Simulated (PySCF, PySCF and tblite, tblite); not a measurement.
# C4H11P: a path driven as pyramidal inversion, and NMR exchange, part 3 of 3

PySCF and tblite. Atoms count from 0. Earlier steps stand in the parts before.

### 17 Single-point energy, saddle of leg 1: PBE0/pcSseg-1

The job: settings as JSON, then the geometry in Å.

```
{"job": {"kind": "sp", "xc": "PBE0", "basis": "pcSseg-1", "grid": 1, "pop": false}, "charge": 0, "multiplicity": 1}
C      2.404904     0.564567    -0.498892
P      0.923251    -0.486242    -0.622310
C     -0.512461    -0.289622     0.513844
C     -1.599808    -1.259100     0.064091
C     -1.013897     1.149002     0.561574
H      3.072572     0.246040    -1.313753
H      2.187198     1.633409    -0.647526
H      2.949452     0.433668     0.449476
H      0.867829    -1.456452    -1.620633
H     -0.192607    -0.582941     1.529335
H     -1.944923    -1.016551    -0.953764
H     -1.242266    -2.299997     0.067574
H     -2.465666    -1.195133     0.741764
H     -0.217477     1.849210     0.857707
H     -1.385673     1.462165    -0.426142
H     -1.830429     1.247978     1.297655
```

Log:

```text
final grid: 54328 points
cycle   1  E = -499.9431904548  dE =  2.276e-01  |g| = 3.468e-01  |ddm| = 3.368e+00
cycle   2  E = -499.9392928821  dE =  3.898e-03  |g| = 3.794e-01  |ddm| = 6.871e-01
cycle   3  E = -499.9778532863  dE = -3.856e-02  |g| = 3.006e-02  |ddm| = 3.480e-01
cycle   4  E = -499.9780001197  dE = -1.468e-04  |g| = 1.877e-02  |ddm| = 5.957e-02
cycle   5  E = -499.9780872232  dE = -8.710e-05  |g| = 3.103e-03  |ddm| = 2.275e-02
cycle   6  E = -499.9780891861  dE = -1.963e-06  |g| = 1.425e-03  |ddm| = 4.747e-03
cycle   7  E = -499.9780897027  dE = -5.165e-07  |g| = 1.442e-04  |ddm| = 1.864e-03
cycle   8  E = -499.9780897071  dE = -4.485e-09  |g| = 6.060e-05  |ddm| = 1.811e-04
cycle   9  E = -499.9780897080  dE = -8.960e-10  |g| = 1.180e-05  |ddm| = 7.209e-05
converged SCF energy = -499.9780897080
```

Run time: 5.7 s. Hardware: 1 thread of Arm Neoverse N1, shared host; peak memory 0.57 GiB.

This run: HOMO -4.72 eV, LUMO 0.78 eV; dipole 0.46 D.

### 18 Shieldings, end: PBE0/pcSseg-1

The job: settings as JSON, then the geometry in Å.

```
{"job": {"kind": "nmr", "xc": "PBE0", "basis": "pcSseg-1", "grid": 1, "pop": false}, "charge": 0, "multiplicity": 1}
C      2.256166     0.466437    -0.429785
P      1.003679    -0.864636    -0.736419
C     -0.404002    -0.365859     0.396424
C     -1.571210    -1.319559     0.156374
C     -0.840253     1.089024     0.304184
H      3.095097     0.324948    -1.127641
H      1.872245     1.490263    -0.545760
H      2.654906     0.349502     0.589920
H      0.444421    -0.318982    -1.937148
H     -0.009060    -0.556461     1.412127
H     -1.990212    -1.184246    -0.854850
H     -1.264584    -2.372194     0.252782
H     -2.384658    -1.133287     0.876113
H     -0.025445     1.788057     0.543743
H     -1.201505     1.326667    -0.710383
H     -1.665159     1.294969     1.007176
```

Log:

```text
final grid: 54328 points
cycle   1  E = -499.9949750697  dE =  1.230e-01  |g| = 3.745e-01  |ddm| = 3.300e+00
cycle   2  E = -499.9859824978  dE =  8.993e-03  |g| = 4.227e-01  |ddm| = 6.964e-01
cycle   3  E = -500.0330896226  dE = -4.711e-02  |g| = 3.731e-02  |ddm| = 3.794e-01
cycle   4  E = -500.0333750433  dE = -2.854e-04  |g| = 1.966e-02  |ddm| = 6.273e-02
cycle   5  E = -500.0334681566  dE = -9.311e-05  |g| = 3.547e-03  |ddm| = 1.890e-02
cycle   6  E = -500.0334711670  dE = -3.010e-06  |g| = 1.334e-03  |ddm| = 5.380e-03
cycle   7  E = -500.0334716045  dE = -4.374e-07  |g| = 2.239e-04  |ddm| = 1.643e-03
cycle   8  E = -500.0334716165  dE = -1.209e-08  |g| = 5.737e-05  |ddm| = 2.302e-04
cycle   9  E = -500.0334716173  dE = -8.010e-10  |g| = 1.566e-05  |ddm| = 7.629e-05
converged SCF energy = -500.0334716173

GIAO shielding tensors (ppm)
atom      isotropic    diamagn.    paramagn.     s11        s22        s33       span
  0 C      179.386     252.753     -73.367    168.913    183.604    185.641     16.728
  1 P      382.997     966.616    -583.620    339.141    349.401    460.448    121.307
  2 C      157.838     250.499     -92.661    151.540    158.458    163.515     11.975
  3 C      161.040     246.685     -85.645    142.432    154.069    186.620     44.188
  4 C      160.693     248.699     -88.006    140.288    157.916    183.876     43.588
  5 H       30.359      28.621       1.738     25.501     27.266     38.310     12.809
  6 H       29.699      31.591      -1.892     24.291     29.152     35.654     11.362
  7 H       30.679      30.603       0.076     26.434     28.032     37.572     11.139
  8 H       28.406      30.919      -2.513     24.643     27.844     32.732      8.089
  9 H       30.067      32.988      -2.921     26.932     27.697     35.572      8.640
 10 H       30.565      30.019       0.546     26.970     28.680     36.045      9.075
 11 H       29.885      29.146       0.739     25.194     27.906     36.555     11.361
 12 H       29.994      29.234       0.760     25.525     27.325     37.132     11.606
 13 H       29.519      31.839      -2.320     24.133     29.463     34.960     10.827
 14 H       30.728      31.362      -0.634     27.530     28.448     36.206      8.676
 15 H       29.927      30.448      -0.521     25.401     27.305     37.074     11.674
```

It took 14 s on 1 thread of Arm Neoverse N1, shared host; peak memory 0.72 GiB.

Key values: HOMO -6.63 eV, LUMO 0.98 eV; dipole 1.37 D.

### 19 Second level: PBE0/pcSseg-1 + D3(BJ)

The job: settings as JSON, then the geometry in Å.

```
{"job": {"smiles": "CPC(C)C", "charge": 0, "mult": 1, "motion": "inversion", "what": "phosphorus", "atoms": [1], "drives": [{"terms": [["t", [8, 0, 2, 1], 0.3333333333333333], ["t", [0, 2, 8, 1], 0.3333333333333333], ["t", [2, 8, 0, 1], 0.3333333333333333]], "neg": true, "n": 8}], "study": "path", "level": {"kind": "nmr", "xc": "PBE0", "basis": "pcSseg-1", "wide": true, "grid": 1}, "fields": [400, 600, 800], "first": 5, "seed": 664, "refine": {"xc": "PBE0", "basis": "def2-SVP"}, "kind": "pathvar"}, "charge": 0, "multiplicity": 1}
C      2.216328     0.513887    -0.520158
P      0.708503    -0.258016    -1.270920
C     -0.421317    -0.238343     0.230697
C     -1.563011    -1.225793     0.012369
C     -0.960571     1.169921     0.458141
H      3.067396     0.301474    -1.164587
H      2.086788     1.594160    -0.474760
H      2.410184     0.127352     0.479259
H      1.131967    -1.579437    -1.058797
H      0.162205    -0.548123     1.107373
H     -2.143231    -0.944953    -0.864725
H     -1.179989    -2.233537    -0.140532
H     -2.226819    -1.236208     0.875672
H     -0.151043     1.874439     0.639755
H     -1.517282     1.504911    -0.415494
H     -1.627708     1.187210     1.318826
```

Log:

```text
stationary points (kcal/mol above the start)
  n  kind          group   xTB      DFT    lowest mode
  0  minimum      C1       0.00     0.00      66.3
  1  saddle       C1      45.96    35.30    -941.8
  2  minimum      C1       0.41     0.23      47.4

GFN2-xTB energies: T/K, barrier G, reaction G (kcal/mol), k forward, k back (1/s)
 150.00    44.55     0.41   3.82e-53   1.52e-52
 200.00    44.48     0.41   1.04e-36   2.93e-36
 250.00    44.41     0.41   7.86e-27    1.8e-26
 298.15    44.35     0.41   1.92e-20   3.87e-20
 350.00    44.30     0.42   1.59e-15   2.91e-15
 400.00    44.26     0.43   5.49e-12   9.39e-12
 500.00    44.21     0.44   4.96e-07   7.74e-07

PBE0-D3(BJ)/def2-SVP energies: T/K, barrier G, reaction G (kcal/mol), k forward, k back (1/s)
 150.00    34.96     0.28   3.66e-39    9.5e-39
 200.00    34.88     0.28   3.19e-26   6.51e-26
 250.00    34.81     0.28   1.92e-18   3.41e-18
 298.15    34.76     0.29   2.08e-13   3.38e-13
 350.00    34.70     0.29   1.56e-09   2.38e-09
 400.00    34.66     0.30    9.6e-07    1.4e-06
 500.00    34.61     0.32    0.00776     0.0107

PBE0/pcSseg-1 + D3(BJ) energies: T/K, barrier G, reaction G (kcal/mol), k forward, k back (1/s)
 150.00    33.90     0.23   1.26e-37   2.78e-37
 200.00    33.83     0.23   4.55e-25   8.18e-25
 250.00    33.76     0.23   1.61e-17   2.58e-17
 298.15    33.70     0.24   1.23e-12   1.84e-12
 350.00    33.65     0.24   7.13e-09   1.01e-08
 400.00    33.61     0.25   3.62e-06   4.96e-06
 500.00    33.56     0.27     0.0224     0.0293
```

Run time: 10 min. Hardware: 1 thread of Arm Neoverse N1, shared host; peak memory 0.85 GiB. This counts the runs that the step sums up.

Barriers by level (kcal/mol; entropies in cal/(mol K)). Zero-point and thermal terms come from xTB in every row. ΔG‡ leaves symmetry out; the rate counts one path; effective ΔG‡, where given, is the barrier that would give that rate by Eyring's equation alone:

```
                 level    ΔE‡  with zero-point    ΔH‡  ΔS‡  ΔG‡ (298 K)  ΔE of reaction  k at 298 K (1/s)  effective ΔG‡
              GFN2-xTB  45.96            44.76  44.92  1.9        44.35            0.41           1.9e-20          44.35
  PBE0-D3(BJ)/def2-SVP  36.36            35.16  35.32  1.9        34.76            0.28           2.1e-13          34.76
PBE0/pcSseg-1 + D3(BJ)  35.31            34.11  34.26  1.9        33.70            0.23           1.2e-12          33.70
```

### 20 What came out

This closing draws on all 3 parts.

| quantity | value |
| --- | --- |
| barrier (PBE0/pcSseg-1 + D3(BJ)) | ΔE‡ 35.3, ΔG‡(298 K) 33.7 kcal/mol |
| barrier (GFN2-xTB) | ΔE‡ 46.0 kcal/mol |
| rate at 298 K | 1.2e-12 s⁻¹ |
| end of the path | 0.3 kcal/mol from the start |
| stages that failed or stayed incomplete | 1 |

**Reading.** DFT puts the top 35.3 kcal/mol above the start (xTB: 46.0); the rate from the DFT barrier is 1.2e-12 s⁻¹ at 298 K. An error of 1.4 kcal/mol changes that rate tenfold. PBE0/pcSseg-1 + D3(BJ), IEF-PCM chloroform moves the barrier from 35.3 to 34.6 kcal/mol.
